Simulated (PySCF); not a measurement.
# Structure from NMR data

Molecular formula: C₃H₃NO. Simulated spectra:

¹H NMR (600 MHz, computed): δ 5.56 (dd, J = 16.6, 9.1 Hz, 1H), 5.38 (d, J = 9.1 Hz, 1H), 5.38 (d, J = 16.6 Hz, 1H).

¹³C{¹H} NMR (computed): δ 132.4 (CH), 126.8 (C), 122.1 (CH2).

Computational details: couplings computed with B3LYP/pcJ-1, geometry: PBE0-D3(BJ)/def2-SVP, shielding tensors at PBE0/pcSseg-1 (GIAO), in PySCF 2.14 (one conformer, no solvent model, non-relativistic Hamiltonian).

Chemical shifts δ = σref − σ; ¹H (31.27 ppm) and ¹³C (184.41 ppm) vs TMS, all at this level.

Q: Which of these isomers gave the spectra?
A. C=CN=C=O
B. C#CC(N)=O
C. CC(=O)C#N

A: A. 

- Rings plus π bonds: 3 (no ring in the answer).
- 3 carbon signals for 3 carbons: no two carbons are equivalent.
- Carbon types of the structure: 1 × C, 1 × CH, 1 × CH2, which accounts for all hydrogens.
- δC 132.4: alkene CH; an sp2 carbon of a C=C bond.
- δC 126.8: central carbon of a heterocumulene.
- δC 122.1: terminal =CH2 carbon; the olefinic region.
- δH 5.56: hydrogen on an alkene CH; olefinic region.
- δH 5.38, 5.38: hydrogen on a terminal =CH2 carbon; attached to an sp2 carbon and in the plane of the double bond.

The others: C#CC(N)=O would give 1 signal for carbon-bound and other non-exchanging H, not 3; CC(=O)C#N would give 1 signal for carbon-bound and other non-exchanging H, not 3.

Splittings below 1 Hz are ignored in the labels, and close J values are merged. Unscaled 3J(H,H) at this level run about 10 % above measured values. Shifts are as computed. Against solution values, carbons near 30 ppm lie about +2 ppm off and those near 130 ppm about +5 ppm. Of 1211 compounds with measured shifts, 218 miss one by over three times the rms of a fit or turn the order of signals round; such compounds aren't used in these exercises.

Wall time of the runs with 8 atoms in the input: PBE0/pcSseg-1 NMR shielding (3 runs), 5 to 8.9 s each; B3LYP/pcJ-1 indirect spin-spin coupling, 16 s. They ran on one thread of Arm Neoverse N1 or Arm Neoverse V1. The times give a sense of scale, and aren't a controlled comparison. The hosts were shared with other jobs.
